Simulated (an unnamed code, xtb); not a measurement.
**Two isomers of CH3FNO+**

We compare I, `[NH3+]C(=O)F`, a singlet, with II, `[NH2+]=C(O)F`, a singlet. Both are isolated ions in the gas phase, relaxed with B3LYP-D3(BJ)/def2-SVP; the shapes shown needn't be the lowest conformers.

I (Å):

```yaml
atoms:
  - { symbol: C, position_ang: [-1.0517, 1.1941, 0.7675] }
  - { symbol: F, position_ang: [-2.1638, 1.7399, 1.1449] }
  - { symbol: N, position_ang: [-1.3870, -0.2161, 0.2865] }
  - { symbol: O, position_ang: [0.0354, 1.6086, 0.7568] }
  - { symbol: H, position_ang: [-0.5206, -0.6871, -0.0251] }
  - { symbol: H, position_ang: [-2.0605, -0.1931, -0.5008] }
  - { symbol: H, position_ang: [-1.8224, -0.7760, 1.0422] }
```

II (Å):

| atom | x (Å) | y (Å) | z (Å) |
| --- | --- | --- | --- |
| C | -1.5287 | 0.7387 | 0.8012 |
| F | -2.6291 | 1.3116 | 1.1034 |
| N | -1.5465 | -0.1419 | -0.1610 |
| O | -0.5323 | 1.1182 | 1.5037 |
| H | -0.7150 | -0.6468 | -0.4676 |
| H | -2.4287 | -0.3442 | -0.6377 |
| H | 0.3327 | 0.7092 | 1.3110 |

Quicker runs give these differences E(II) − E(I): GFN2-xTB −17.3 kcal/mol; HF/STO-3G −7.9 kcal/mol (at GFN2-xTB geometries); r2SCAN-D4/def2-SVP −12.2 kcal/mol (at GFN2-xTB geometries).

**Question.** Estimate E(II) − E(I) at the level CCSD(T)/def2-TZVP.

**Answer.** Calculated at CCSD(T)/def2-TZVP: E(II) − E(I) = −8.7 kcal/mol, so structure II lies lower.

How the difference moves with the method:

```csv
level,geometry,E(II) − E(I) (kcal/mol),departure from the last row (kcal/mol),"job, with rough time for the two"
GFN2-xTB,GFN2-xTB,−17.3,−8.6,optimisation
HF/STO-3G,GFN2-xTB,−7.9,+0.8,"single point, 0.24 s"
r2SCAN-D4/def2-SVP,GFN2-xTB,−12.2,−3.5,"single point, 3.3 s"
B3LYP-D3(BJ)/def2-SVP,B3LYP-D3(BJ)/def2-SVP,−12.1,−3.4,"optimisation, 27 s"
HF/def2-TZVP,B3LYP-D3(BJ)/def2-SVP,−16.0,−7.3,part of the CCSD(T) run
MP2/def2-TZVP,B3LYP-D3(BJ)/def2-SVP,−8.1,+0.6,part of the CCSD(T) run
CCSD(T)/def2-TZVP,B3LYP-D3(BJ)/def2-SVP,−8.7,,"single point, 75 s"
```

As drawn, II has 1 C=N, 1 C–O, 1 O–H in place of 1 C–N, 1 C=O, 1 N–H.

None of the levels shown reverses the order. The largest departure from CCSD(T)/def2-TZVP is that of GFN2-xTB, 8.6 kcal/mol.

With harmonic frequencies from B3LYP-D3(BJ)/def2-SVP (ideal gas, rigid rotor, one conformer each, 298.15 K, 1 atm): on the last row, ΔE + ΔZPE = −8.8, ΔH = −9.0, ΔG = −8.2 kcal/mol.

The correlated steps freeze 4 core orbitals. Programs: unnamed code, xtb 6.7.1; the last row on 1 thread of Arm Neoverse V1 on a shared host.

Wall-clock times with 7 atoms in the input: unnamed code (10 runs), 0.12 to 57 s each. They ran on one thread of Arm Neoverse V1. The times give a sense of scale. The machines were shared, so the times are rough. The unnamed code was a development build.
